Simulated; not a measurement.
**Abstraction of H: BH(SH)2 + SiH2(CH2)Cl → B(SH)2 + SiH2(CH3)Cl**

Gas-phase species: BH(SH)2, singlet; SiH2(CH2)Cl, doublet; B(SH)2, doublet; SiH2(CH3)Cl ((chlorosilyl)methane), singlet. A radical takes H: the energy is the difference in strength between the B–H bond broken and the C–H bond made.

Shapes, held fixed at every level: PBE0-D4/def2-TZVP. Flexible molecules stand in one conformer, not always the lowest. Programs: an electronic-structure code. The zero-point and thermal change to 298 K, harmonic and unscaled (PBE0-D4/def2-TZVP), is +5.9 kJ/mol.

```json
{"level": "r2SCAN-D4/def2-TZVPP", "kind": "meta-GGA", "ΔH(298 K) (kJ/mol)": "+2.4", "less CCSD(T)/CBS estimate": "-7.5", "core time (sum over the molecules)": "30 s"}
{"level": "BHLYP-D4/def2-TZVPP", "kind": "global hybrid", "ΔH(298 K) (kJ/mol)": "+18.1", "less CCSD(T)/CBS estimate": "+8.2", "core time (sum over the molecules)": "20 s"}
{"level": "wB97M-V/def2-TZVPP", "kind": "range-separated hybrid", "ΔH(298 K) (kJ/mol)": "+13.3", "less CCSD(T)/CBS estimate": "+3.4", "core time (sum over the molecules)": "67 s"}
{"level": "wB97X-V/def2-TZVPP", "kind": "range-separated hybrid", "ΔH(298 K) (kJ/mol)": "+12.5", "less CCSD(T)/CBS estimate": "+2.6", "core time (sum over the molecules)": "49 s"}
{"level": "B2PLYP/def2-TZVPP", "kind": "double hybrid", "ΔH(298 K) (kJ/mol)": "+10.2", "less CCSD(T)/CBS estimate": "+0.3", "core time (sum over the molecules)": "27 s"}
{"level": "CCSD(T)/def2-SVP", "kind": "coupled cluster or CI", "ΔH(298 K) (kJ/mol)": "+9.7", "less CCSD(T)/CBS estimate": "-0.2", "core time (sum over the molecules)": "–"}
{"level": "CCSD(T)/CBS estimate", "kind": "coupled cluster or CI", "ΔH(298 K) (kJ/mol)": "+9.9", "less CCSD(T)/CBS estimate": "0.0", "core time (sum over the molecules)": "–"}
```

The highest level, CCSD(T)/CBS estimate, gives ΔH(298 K) = +9.9 kJ/mol; the levels span +2.4 to +18.1. The column of differences is taken from that level and isn't an error. No measured value is set beside it here. Open shells run unrestricted. The CBS estimate extrapolates MP2 from def2-TZVPP and def2-QZVPP and adds CCSD(T) − MP2 in the triple-zeta set, cores frozen. Core time is wall time times threads, on shared x86 and Arm servers, and rough.

Time and hardware: 36 timed runs behind this (inputs of 5 to 8 atoms) needed 0.95 to 74 s of wall time each (median 5.8 s), on 2 threads of AMD EPYC 7R13 (where recorded), plus one NVIDIA H100 GPU for 2 of the runs. Among them: CCSD(T)/def2-SVP single point (4 runs, 5 to 8 atoms), 0.95 to 1.8 s each on 2 threads; wB97X-V/def2-TZVPP single point (4 runs, 5 to 8 atoms), 4.9 to 8 s each on 2 threads; MP2/def2-QZVPP single point (3 runs, 6 to 8 atoms), 9 to 19 s each on 2 threads; CCSD(T)/def2-QZVPP single point (5 atoms), 71 s on one NVIDIA H100 GPU, with 2 threads. The times give a sense of scale, and aren't a controlled comparison. Some hosts and some GPUs were shared with other jobs. The program was a development build.
